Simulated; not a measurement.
Relaxed structures of C3H5O (charge +1), closed shell (PBE0-D4/def2-TZVP; forces vanish, vibrations not checked; lower isomers may exist, and structures with a doubtful reference or unclear bonds are left out; Å). Basis: def2-TZVPP; cores frozen in the correlated methods.

(1) Rank them by CCSD(T) energy, lowest first, and give each one's height above the lowest. Links in brackets join atoms within 1.22 times the sum of their covalent radii (1.1 for two metals). (Judge from chemistry; the value comes from the calculation.)
A.
C₃H₅O ([CH2][C][CH][OH2]), total charge +1
```
9
angstrom
C 0.2070 -0.6051 -0.0152
C 0.7264 0.5717 -0.0687
C -0.2508 -1.8180 0.0436
O -0.1561 1.7522 0.1866
H -0.9939 1.5028 0.6197
H -0.3316 2.2859 -0.6115
H 1.7373 0.9200 -0.2119
H -0.2790 -2.3587 0.9860
H -0.6120 -2.3232 -0.8480
```
B.
C₃H₅O ([CH2][CH]1[CH2][O]1), total charge +1
```
9
angstrom
C -0.1877 1.0908 -0.2792
C 0.3771 0.2876 0.6714
C -0.1418 -1.0604 -0.1119
O -0.4207 -0.7262 1.1829
H -1.2613 1.0931 -0.4402
H 0.4352 1.7600 -0.8679
H 1.4196 0.3146 0.9758
H 0.7631 -1.6276 -0.3330
H -0.9834 -1.1318 -0.7979
```
C.
C₃H₅O ([CH2][C][O][CH3]), total charge +1
```
9
angstrom
C -0.3790 1.6874 -0.0123
C -0.0719 0.4669 0.1958
C -0.0591 -1.8244 -0.4510
O 0.2491 -0.6636 0.4557
H -1.3307 2.0758 0.3458
H 0.3116 2.3371 -0.5469
H -0.6506 -2.4954 0.1655
H 0.9147 -2.2410 -0.6926
H -0.5956 -1.4452 -1.3171
```

The T1 diagnostic stays at or below 0.017.

Results:

(1) The calculation gives: C (0.000 eV), A (0.299 eV), B (0.734 eV). Heights count from the lowest.

For scale, one of the runs: CCSD(T)/def2-TZVPP, 194 basis functions, launched by `dft run in.yaml --threads 2 --pin off --events-out ev --progress --plain --max-ram 4352MiB`. The run took 61 s on 2 CPU threads of an Arm Neoverse V1 (shared host), with 2.4 GiB of host memory at its peak.
